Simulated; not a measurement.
Debugging a scan of the bond length of F2 (Python API).

`scan.py`
```python
# -*- coding: utf-8 -*-
"""Potential curve of F2 along one bond."""

import dft as az
from ase.data import atomic_masses, atomic_numbers
import numpy as np

geometry_ang = [
    ("F", (0.0, 0.0, 0.0)),
    ("F", (0.0, 0.0, 1.23)),
]
mol = az.Crystal.molecule()
for symbol, xyz in geometry_ang:
    mol = mol.atom(symbol, xyz)

symbols = [site.symbol for site in mol.cartesian_sites]
start = np.array([site.position_ang for site in mol.cartesian_sites])
axis = (start[1] - start[0]) / np.linalg.norm(start[1] - start[0])
moving = [1]
lengths, energies = [1.082, 1.132, 1.181, 1.23, 1.279, 1.328, 1.378, 1.451], []
for length in lengths:
    xyz = start.copy()
    xyz[moving] += (length - np.linalg.norm(start[1] - start[0])) * axis
    point = az.Crystal.molecule()
    for symbol, place in zip(symbols, xyz):
        point = point.atom(symbol, place.tolist())
    model = point.calculation()
    model = model.basis(gaussian="def2-TZVP")
    model = model.functional("r2scan", dispersion="d3bj")
    model = model.basis(500)
    r = model.run(threads=1, backend="cpu").report
    energies.append(r["free_energy_ev"])
    print(f"r = {length:6.3f} A  E = {energies[-1]:.5f} eV  <S^2> = {abs(r['mean_field']['state']['spin_squared']):.3f}")

# quartic fit about the minimum
fit = np.polynomial.Polynomial.fit(lengths, np.array(energies) - min(energies), 4).convert()
roots = [r.real for r in fit.deriv().roots() if abs(r.imag) < 1e-9 and fit.deriv(2)(r.real) > 0]
r_e = min(roots, key=lambda r: abs(r - lengths[int(np.argmin(energies))]))
print(f"minimum of the fit at {r_e:.4f} A, force constant {fit.deriv(2)(r_e):.2f} eV/A^2")
m1, m2 = (atomic_masses[atomic_numbers[s]] for s in symbols)
mu = m1 * m2 / (m1 + m2)
print(f"harmonic wavenumber {521.4709 * np.sqrt(fit.deriv(2)(r_e) / mu):.0f} 1/cm, rotational constant {16.857629 / (mu * r_e ** 2):.4f} 1/cm")
```

Output of `python scan.py`:
```text
Traceback (most recent call last):
  File "scan.py", line 31, in <module>
    r = model.run(threads=1, backend="cpu").report
        ~~~~~~~~~^^^^^^^^^^^^^^^^^^^^^^^^^^
  ...
dft.RefusalError: invalid value for `basis.gaussian`: such a run doesn't read basis.ecutwfc; remove what it names
```
(Library frames cut from the traceback.)

What is wrong, and how is it mended?

The fault: a plane-wave cutoff beside a Gaussian basis. The correction:

```diff
--- before
+++ after
@@ -29,3 +29,2 @@
     model = model.functional("r2scan", dispersion="d3bj")
-    model = model.basis(500)
     r = model.run(threads=1, backend="cpu").report
```

The mended script runs so:

Running `python scan.py` prints:
```text
DeckWarning: the engine holds no damping parameters fitted to this dispersion correction and functional, so the run takes those fitted to r2scan beside the three-body term, which d3bj leaves out (hamiltonian.dispersion, under Limitations)
r =  1.082 A  E = -5425.31081 eV  <S^2> = 0.000
r =  1.132 A  E = -5426.73434 eV  <S^2> = 0.000
r =  1.181 A  E = -5427.71137 eV  <S^2> = 0.000
r =  1.230 A  E = -5428.37432 eV  <S^2> = 0.000
r =  1.279 A  E = -5428.79752 eV  <S^2> = 0.000
r =  1.328 A  E = -5429.03761 eV  <S^2> = 0.000
r =  1.378 A  E = -5429.13921 eV  <S^2> = 0.000
r =  1.451 A  E = -5429.10012 eV  <S^2> = 0.000
minimum of the fit at 1.3997 A, force constant 40.07 eV/A^2
harmonic wavenumber 1071 1/cm, rotational constant 0.9058 1/cm
```
(Warnings from the package without file and line.)

What to keep in mind:
- Total energies depend on the basis set; only differences at equal settings carry meaning.
- The basis set is modest, and single-reference methods fail as a bond breaks.
- The orbitals are restricted, so S² is zero by construction.
- Toward dissociation an unrestricted state can lie under the restricted one, by tenths of an eV for polar bonds under a functional and by 1 to 2 eV or more for others.
- The spin state was assumed, and another may lie lower.
- A dispersion term here runs with damping parameters fitted for another variant or functional.
- Timing: 6.3 s on 1 thread of Arm Neoverse V2 (shared host), peak memory 0.16 GiB.

(A comment or docstring line of the script was reworded after the run, the code is as it ran; lines on the test bed's own set-up are left out of the output.)
